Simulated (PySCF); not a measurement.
**NMR problem set**

PySCF 2.14.0 with density-fitted response routines calculation with NMR shieldings at PBE0/pcSseg-1/GIAO, structure optimised with GFN2-xTB and J: B3LYP/pcJ-1 (spin–dipole term left out of most H,H and C,H couplings); no solvent model, a single conformation, relativity neglected, equivalent nuclei averaged.

Chemical shifts δ = σref − σ; $^{1}$H and $^{13}$C vs TMS, all at this level. Multiplet labels drop J under 1 Hz and among equivalent protons, and merge close values. Unscaled 3J(H,H) run several per cent high. Where no couplings were computed, multiplicities follow the n + 1 count of equivalent neighbours, and m marks all less simple cases (inequivalent or close neighbours, rings, F or P nearby). Shifts are as computed. Against solution values, carbons near 30 ppm lie about +3 ppm off and those near 130 ppm about +5 ppm. Of 1211 compounds with measured shifts, 218 miss one by over three times the rms of a fit or turn the order of signals round; such compounds aren't used in these exercises.

(1) C₅H₆O. $^{1}$H NMR (500 MHz, computed): δ 9.91 (s, 1H), 7.02 (t, 1H), 2.76 (m, 2H), 2.60 (m, 2H). $^{13}$C{$^{1}$H} NMR (computed): δ 189.5, 160.3, 155.6, 29.9, 29.2. Give a structure.

(2) C₅H₆O. $^{1}$H NMR (500 MHz, computed): δ 7.92 (dt, J = 6.6, 3.6 Hz, 1H), 6.35 (dt, J = 6.6, 3.0 Hz, 1H), 2.68 (m, 2H), 2.25 (m, 2H). $^{13}$C{$^{1}$H} NMR (computed): δ 210.9, 172.9, 142.4, 35.6, 32.6. What is it?

Results:

(1) `C1C=C(C=O)C1`. Rings plus π bonds: 3 (1 ring in the answer). 5 carbon signals for 5 carbons: no two carbons are equivalent. Carbon types of the structure: 1 × C, 2 × CH, 2 × CH2, which accounts for all hydrogens. δC 189.5: aldehyde carbonyl carbon; low-lying n→π* states of the double bond to the heteroatom give a large paramagnetic term (-246 ppm). δC 160.3: β carbon of a C=C–C=O unit; conjugation with the carbonyl draws π density from the β position. δC 155.6: α carbon of a C=C–C=O unit; an sp2 carbon of a C=C bond. δH 9.91: hydrogen on an aldehyde carbonyl carbon; deshielded by the polar, anisotropic C=O bond.

This is the structure that produced the data.

(2) SMILES C1(=O)C=CCC1. Rings plus π bonds: 3 (1 ring in the answer). 5 carbon signals for 5 carbons: no two carbons are equivalent. Carbon types of the structure: 1 × C, 2 × CH, 2 × CH2, which accounts for all hydrogens. δC 210.9: ketone carbonyl carbon; the double bond to the heteroatom, with no lone-pair donor beside it, deshields it most. δC 172.9: β carbon of a C=C–C=O unit; conjugation with the carbonyl draws π density from the β position. δC 142.4: α carbon of a C=C–C=O unit; the olefinic region. δH 6.35: hydrogen on an α carbon of a C=C–C=O unit; olefinic region. The protons at 6.35 and 7.92 share a coupling of 6.6 Hz (vicinal, cis across C=C).

The data come from this structure; uniqueness wasn't tested.

Wall times with 12 atoms in the input: PBE0/pcSseg-1 NMR shielding (2 runs), 17 to 26 s each; B3LYP/pcJ-1 indirect spin-spin coupling, 29 s. They ran on one thread (processor not recorded). This isn't a like-for-like benchmark.
